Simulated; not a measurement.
in.yaml

```yaml
crystal:
  periodic: [false, false, false]
  atoms:
    - {symbol: Ge, position_ang: [0.000000, 0.000000, -3.669745]}
    - {symbol: Mg, position_ang: [0.000000, 0.000000, -1.117127]}
    - {symbol: H, position_ang: [0.000000, 0.000000, 4.786873]}
basis:
  gaussian: {orbitals: 6-31G, fitting: {mean_field: def2-universal-jkfit}}
magnetization: {spin_polarized: true, initial_magnetization: 3}
correlation: {method: mp2, electrons: outside_noble_gas}
output: {forces: true}
```

```sh
$ dft run in.yaml --threads 1 --pin off --events-out ev --progress --plain --max-ram 2393MiB
```

The program prints:

```
396 factors; integrals over basis functions are off by at most 2.2e-1 eV
mean field evaluation 1: about -61907.8057 eV, gradient 5.4e0 eV
mean field evaluation 2: about -61908.1432 eV, gradient 2.0e0 eV
mean field evaluation 4: about -61908.2432 eV, gradient 8.6e-1 eV
mean field evaluation 8: about -61908.0917 eV, gradient 1.8e-1 eV
mean field evaluation 16: about -61908.1461 eV, gradient 9.1e-4 eV
mean field evaluation 32: about -61908.1011 eV, gradient 2.2e-1 eV
mean field evaluation 64: about -61908.0918 eV, gradient 1.6e-2 eV
mean field -61908.65194833 eV, -2275.1009959098 hartree, gradient 2.7e-6 eV, S^2 4.433460; 10 other end points of the search recorded, 0 dependent functions left out
19 core orbitals not correlated: weight in the atoms' cores, before any rotation towards them, 0.999 or more for the frozen orbitals, at most 0.000 for the correlated occupied ones
reference -61908.65194833 eV, -2275.1009959098 hartree; 5, 2 occupied and 20, 23 virtual orbitals, 396 factors
second order -0.79855771 eV of doubles, -0.00000000 eV of singles
the calculation of the forces begins
Total energy: -61909.45050605 eV, -2275.1303423645 hartree
Atom 0 at     0.000000     0.000000    -3.669745 Å, force     0.000000    -0.000000    -0.722304 eV/Å
Atom 1 at     0.000000     0.000000    -1.117127 Å, force    -0.000000     0.000000     0.724812 eV/Å
Atom 2 at     0.000000     0.000000     4.786873 Å, force    -0.000000     0.000000    -0.002508 eV/Å
Dipole moment:    -0.000000    -0.000000     0.630902 e Å
```

Forces (eV/Å):
```
Ge   0.000  0.000 -0.722
Mg   0.000  0.000  0.725
H    0.000  0.000 -0.003
```

Ran on 1 thread of Arm Neoverse V1, shared host: 3.3 s wall, 0.19 GiB peak host memory.
